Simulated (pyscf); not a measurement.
**Routes from H₂N–Ti(Cl)(Cl)–Cl (SMILES [NH2][Ti]([Cl])([Cl])[Cl]) + HCl (SMILES Cl)**

The steps listed break two or three bonds and form as many. Each was searched with GFN2-xTB (tblite) first. Structures and frequencies: ωB97X-D3(BJ)/def2-SVP in PySCF. Energies: ωB97M-D3(BJ)/def2-TZVP, kcal/mol, from the separated reactants, singlet surface; ΔG‡ with ideal gas, 1 atm, RRHO with modes under 100 cm⁻¹ raised to 100, one conformer, R ln 2 for chiral ones without a mode under 150 cm⁻¹.

```csv
products,type,ΔE‡,ΔE,ΔG‡ 298 K,ΔG‡ 900 K,ν‡ (cm⁻¹)
Cl–Ti(Cl)(Cl)–Cl + NH₃,four-centre exchange,6.6,-14.9,17.0,39.4,509i
H₂N–Ti(Cl)(Cl)–Cl + HCl,four-centre exchange,11.3,0.0,21.6,45.2,456i
```

Row 1: On the product side the descent ends in an adduct with a N–Ti contact, 14.2 kcal/mol under the separated species and 34.8 kcal/mol under the saddle at ωB97X-D3(BJ)/def2-TZVP. Row 2: On the reactant side the descent ends in a complex, 5.0 kcal/mol under the separated species and 12.5 kcal/mol under the saddle at ωB97X-D3(BJ)/def2-TZVP. On the product side the descent ends in a complex, 5.0 kcal/mol under the separated species and 12.5 kcal/mol under the saddle at ωB97X-D3(BJ)/def2-TZVP. 

Candidates for which no direct saddle was found, with how the search ended (this doesn't prove that none exists):
- H₂N–TiH(Cl)–Cl + Cl–Cl: saddle search did not converge

Plain bond fissions and candidates not yet searched are not listed, and one of them may be faster. Each barrier is that of the saddle found; lower ones may exist.
